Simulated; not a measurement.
A nudged elastic band was laid between two geometries of H2 + H6Si2 (10 atoms, charge 0, multiplicity 1).

Method: RKS B3LYP-D4/def2-SVP.

```
movable images  : 7
climbing image  : yes
spring          : 5.0 eV/Å²
optimiser       : quadratic models (default)
start path      : through a guess of the saddle point
force threshold : 0.05 eV/Å
iteration limit : 60
end points      : relaxed
```

Initial state:

```xyz
10
Properties=species:S:1:pos:R:3
Si 0.429 -0.159 0.089
Si 0.324 -0.122 2.439
H -0.989 -0.643 2.921
H 1.410 -0.973 3.011
H 0.498 1.274 2.941
H 1.801 0.213 -0.369
H -0.545 0.807 -0.500
H 0.112 -1.527 -0.420
H -3.029 0.768 0.800
H -3.145 0.362 1.432
```

Final state:

```xyz
10
Properties=species:S:1:pos:R:3
Si -0.403 0.205 -0.768
Si -0.223 -0.205 3.238
H -0.650 -0.616 4.605
H 0.791 -1.167 2.721
H 0.364 1.163 3.286
H 0.526 0.845 0.207
H 0.048 0.518 -2.156
H -0.397 -1.271 -0.562
H -1.781 0.733 -0.561
H -1.407 -0.205 2.334
```

Q: Which bonds break or form, and what moves?

A: Bonds broken: Si1–Si2, H9–H10. Bonds formed: Si1–H9, Si2–H10. H2 + H6Si2 becomes H4Si + H4Si.

Q: Give the energies along the band, and the barrier.

A: It converged. The highest image is number 4 of 0 to 8, 3.04 eV above the first end and 3.35 eV above the last; the last end lies 0.30 eV below the first. Neighbouring images differ by up to 2.6 eV, so the band resolves the path poorly. A vibrational analysis at the climbing image gives one clearly imaginary mode, 1697i cm⁻¹: a first-order saddle point. The orbitals stay closed-shell, which can raise the energy where a bond breaks towards radicals; this wasn't checked here.

```
image  path coordinate (Å)  energy (eV)  Si1–Si2 (Å)  H9–H10 (Å)  Si1–H9 (Å)
    0                 0.00         0.00         2.35        0.76        3.65
    1                 1.03         0.00         2.35        0.76        3.68
    2                 2.06         0.02         2.36        0.76        3.04
    3                 3.09         0.59         2.39        0.77        2.41
    4                 4.11         3.04         2.70        1.15        1.75
    5                 5.28         0.44         3.33        1.74        1.49
    6                 6.45        -0.25         3.94        2.40        1.49
    7                 7.62        -0.29         4.11        2.95        1.49
    8                 8.79        -0.30         4.03        3.07        1.49
```

Q: What is the geometry of the highest image?

A: 
```xyz
10
Properties=species:S:1:pos:R:3
Si -0.289 0.036 -0.022
Si -0.092 -0.012 2.670
H -1.138 -0.189 3.728
H 0.904 -1.119 2.754
H 0.586 1.304 2.845
H 1.203 0.216 0.266
H -0.643 1.308 -0.718
H -0.342 -1.287 -0.708
H -1.998 -0.157 0.297
H -1.325 -0.101 1.231
```

The band took 21 iterations and about 2.7 core-minutes.

Run time: 2.7 min on 1 thread of Intel(R) Xeon(R) 6975P-C (Granite Rapids) (shared host), peak memory 0.18 GiB.
